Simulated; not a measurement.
# A rate constant, worked out

An elementary step of CH5BS, closed shell (CH₅BS ([CH3][BH][SH]) → CH₃B ([BH][CH2]) + H₂S (still joined by a long B–S bond); B–S, C–H broken or loosened, S–H formed or tightened). The start structure is the reactant molecule, and the electronic barrier above it is 2.977 eV by CCSD(T) at an estimated basis limit (MP2 extrapolated from triple and quadruple zeta, plus CCSD(T) − MP2 in triple zeta). Computed with an electronic-structure code (basis: def2-TZVPP and def2-QZVPP); correlated methods freeze the cores. Extrapolation: Hartree–Fock as exp(−7.88 √X), correlation as X^−2.97. Harmonic wavenumbers at PBE0-D4/def2-TZVP, in cm⁻¹:

Start: 107, 300, 440, 676, 733, 765, 908, 939, 1039, 1190, 1325, 1449, 1452, 2617, 2689, 3032, 3091, 3129.

Saddle: 479i, 247, 314, 434, 521, 664, 813, 825, 836, 994, 1100, 1298, 1483, 1938, 2695, 2713, 3142, 3213.

Work out the transition-state-theory rate constant at 400 K from these numbers alone (harmonic vibrations; rotation, path degeneracy and anharmonicity left out), and the Wigner tunnelling factor. Use 1 cm⁻¹ = 1.2398 × 10⁻⁴ eV and k_B = 8.617 × 10⁻⁵ eV/K.

Zero-point energies, half the sums: start 25881/2 cm⁻¹ = 1.6044 eV; saddle, real modes only, 23230/2 cm⁻¹ = 1.4401 eV.
Barrier with zero-point energy: 2.977 + 1.4401 − 1.6044 = 2.8127 eV.
k_BT = 0.03447 eV, so the barrier is 81.60 k_BT.
Vibrational partition functions from the zero-point level, ln q = −Σ ln(1 − exp(−hν/k_BT)): start 2.150, saddle 1.641.
k = (k_BT/h) exp(ln q‡ − ln q) exp(−E0/k_BT), with log₁₀(k_BT/h in s⁻¹) = 12.92: log₁₀ k = 12.92 + (-0.509 − 81.60)/2.3026 = -22.74, so k ≈ 2 × 10^(-23) s⁻¹.
Wigner factor: 1 + (hν‡/k_BT)²/24 = 1 + (1.72)²/24 = 1.12. A change of 1 kcal/mol (0.043 eV) in the barrier would change k by a factor of 3.5 at this temperature.

No T1 diagnostic of these runs exceeds 0.014.

Labels in which every atom is bracketed show which atoms are joined, not bond orders.

For scale, one of the runs: CCSD(T)/def2-TZVPP, 174 basis functions, launched by `dft run in.yaml --threads 2 --pin off --events-out ev --progress --plain --max-ram 4352MiB`. The run took 28 s on 2 CPU threads of an Arm Neoverse V1 (shared host), with 1.5 GiB of host memory at its peak.
